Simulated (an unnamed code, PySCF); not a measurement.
Species: sum formula SiHCl$_{3}$ (charge 0, singlet). SMILES: Cl[SiH](Cl)Cl
Geometry: optimised at B3LYP-D3(BJ)/def2-TZVP (unnamed code).


Property: enthalpy of formation at 298 K (from the atomisation energy, B3LYP-D3(BJ)/def2-TZVP harmonic zero-point and thermal terms from PySCF, and the atoms' enthalpies of formation in the G2/97 table, which holds older values for B and Si; no spin-orbit terms, and no core term in the frozen-core levels), in eV. Cores are frozen in the correlated levels unless marked. Open shells are spin-unrestricted. No spin-orbit coupling. No relativistic terms. The coupled-cluster limit lacks core correlation, which all-electron functionals hold. CBS(X,Y): correlation extrapolated as X^-3; Hartree-Fock from the larger set (for Q and 5 zeta extrapolated as (X+1)exp(-9√X)).

```tsv
level	program	enthalpy of formation at 298 K (eV)
HF/STO-3G	unnamed code	-3.24
```

### Question
Predict the CCSD(T)/CBS(cc-pV(Q+d)Z,cc-pV(5+d)Z) result (unnamed code).

### Answer
-5.37 eV
